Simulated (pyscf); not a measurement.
This saddle point was located with ωB97X-D3(BJ)/def2-SVP in PySCF.

```xyz
10

C     -1.8175     0.1113     0.6057
C     -0.3600    -0.0561     0.3507
N      0.1224    -0.2914    -0.8237
H     -2.4206    -0.3001    -0.2164
H     -2.1098    -0.3742     1.5489
H     -2.0521     1.1876     0.7014
H      0.3539     0.0967     1.1684
H     -0.3858    -0.0541    -1.7224
H      1.0831     0.0219    -1.1445
H      0.6564     1.0409    -2.3443
```

Surface: singlet, charge 0. Lowest wavenumbers (cm⁻¹): 1150i, 95, 327, 456, 514.

Which two sides does it connect, and which bonds change?

H₃C–CH=NH (SMILES CC=N) + H₂ (SMILES [H][H]) ⇌ H₃C–CH=NH (SMILES CC=N) + H₂ (SMILES [H][H]), a four-centre exchange read from left to right: H–N, H–H broken and H–N, H–H formed. At ωB97M-D3(BJ)/def2-TZVP it lies +63.3 kcal/mol from the left side and +63.3 kcal/mol from the right (each side as separated species at their lowest minima found). This is the saddle that the search found; another between the same sides may lie lower. The restricted solution here tested as unstable, yet the saddle was computed without spin polarisation (⟨S²⟩ = 0), so its structure and energy are less safe; the test alone doesn't show biradical character.
